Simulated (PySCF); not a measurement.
C₃H₃F₃.
Z-matrix (Å and degrees, PBE0-D3(BJ)/def2-SVP geometry), rows numbered from 1:
```
F 
C   1  1.3227
C   2  1.3283  1  122.32
C   3  1.4901  2  122.17  1   179.86
F   4  1.3542  3  110.11  2  -122.35
F   4  1.3533  3  111.11  2    -2.90
H   2  1.0935  1  113.34  3  -179.81
H   3  1.0928  2  120.46  1    -0.17
H   4  1.1056  3  112.46  2   117.99
```

Linear response at CAM-B3LYP/def2-SVPD (PySCF, frozen core in the response, non-relativistic).

Static isotropic polarisability: 40.29 au (5.97 Å³), principal values 31.7, 37.7, 51.4 au.

Problem. What is the polarisability at 1064 nm and at the sodium D line?

Solution. 40.59 au at 1064 nm (+0.7 %), 41.29 au at 589.3 nm (+2.5 %). The rise at 589.3 nm is 3.38 times that at 1064 nm; a pure ω² law gives 3.26. The lowest singlet lies at 166 nm, shorter than both wavelengths.

Problem. What is the isotropic C6 coefficient between two such molecules, C6 = (3/π)∫α(iω)² dω?

Solution. 784.6 au (Eh·bohr⁶) by a ten-point quadrature over imaginary frequencies, which is 469 eV·Å⁶ or 45.2 J·nm⁶/mol.

Problem. Which effective excitation energy ω̄ makes London's formula C6 = (3/4)α²ω̄ exact here?

Solution. ω̄ = 4·C6/(3α²) = 0.644 Eh = 17.5 eV. A one-pole form α(ω) = α/(1 − ω²/ω̄²) fitted to the 1064 nm value gives 13.6 eV. London's choice of the ionisation energy (10.80 eV, ΔSCF at the same level) gives C6 = 483 au, 38 % too low.

Problem. What molar refraction at the D line follows from R = (4π/3)·N_A·α′, with α′ the polarisability volume?

Solution. α′ = 6.12 Å³ gives R = 15.44 cm³/mol, for isolated, non-vibrating species.

Problem. How many electrons N does the Slater–Kirkwood formula C6 = (3/4)·√N·α^(3/2) need to give this C6?

Solution. N = (4·C6/3)²/α³ = 16.7; the species has 48 electrons in all.

Problem. What three-body coefficient follows from the one-pole estimate C9 = (3/4)·α·C6?

Solution. 23700 au. This is an estimate from the two numbers above, not a computed integral.

Problem. The lowest 10 singlets have (eV, f): 7.48, 0.371; 7.95, 0.019; 8.03, 0.018; 8.44, 0.003; 8.79, 0.006; 8.90, 0.003; 9.17, 0.010; 9.73, 0.013; 9.95, 0.018; 10.25, 0.025. What share of the static polarisability do they carry in the sum over states α = Σ f/ω²?

Solution. 5.96 au, 14.8 % of α; the largest term, 4.91 au, is that of the state at 7.48 eV. Their oscillator strengths add up to 0.49. Higher states carry the rest.

On Arm Neoverse V1, one thread, shared host with 32 logical CPUs at a one-minute load of 17, this took 38 s wall and 0.68 GiB of memory at its peak. This is the whole response run at CAM-B3LYP/def2-SVPD, SCF included.

One conformer stands for the species.
